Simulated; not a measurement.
## Relaxing SrB2

The calculation used DFT PBE, scalar-relativistic, plane waves, PAW. Cutoff 420 eV, Γ-centred k mesh, Gaussian smearing, no spin polarisation in the final step.

SrB2 was placed on the MoSi2 (C11b) structure type (I4/mmm, No. 139), with Sr in place of Mo, B in place of Si, at a guessed volume.

```
CELL_PARAMETERS angstrom
-1.64801 1.64801 4.04278
1.64801 -1.64801 4.04278
1.64801 1.64801 -4.04278
ATOMIC_POSITIONS crystal
Sr 0.00000 0.00000 0.00000
B 0.66500 0.66500 0.00000
B 0.33500 0.33500 0.00000
```

Cell and atoms relax at zero pressure; the relaxation can't lower the symmetry of the start. After a coarse first stage the cell is made exact in the group found at 0.06 Å.

Formation energies are uncorrected and refer to the elements' standard structures at the same level.

Question: What does it relax into?

Answer: It keeps I4/mmm (No. 139), but not the shape of the type it started on. Conventional cell: a = 2.883 Å, c = 10.028 Å. Sr is coordinated by 2 B at 2.74 Å, 4 Sr at 2.88 Å and 8 B at 3.05 Å; B has 4 B at 2.09 Å.

```xyz
3
Lattice="-1.4413 1.4413 5.0140 1.4413 -1.4413 5.0140 1.4413 1.4413 -5.0140" Properties=species:S:1:pos:R:3 pbc="T T T"
Sr    0.0000    0.0000    0.0000
B     0.0000    0.0000    7.2890
B     0.0000    0.0000    2.7390
```

Question: What are its volume, energy, density and gap?

Answer: The volume per atom is 13.89 Å³, the density is 4.35 g/cm³ and the energy over the elements is 1.22 eV/atom. The gap on the 22×22×22 mesh is 0 eV (a metal).

The final run used a 22×22×22 mesh on its 3-atom cell and 0.10 eV smearing. The k mesh leaves about 4 meV/atom of noise in metals. A structure relaxed within its symmetry needn't be a true minimum.

Cost: 3 runs of about 4.3 core-minutes in all, on Arm Neoverse N1 (shared hosts).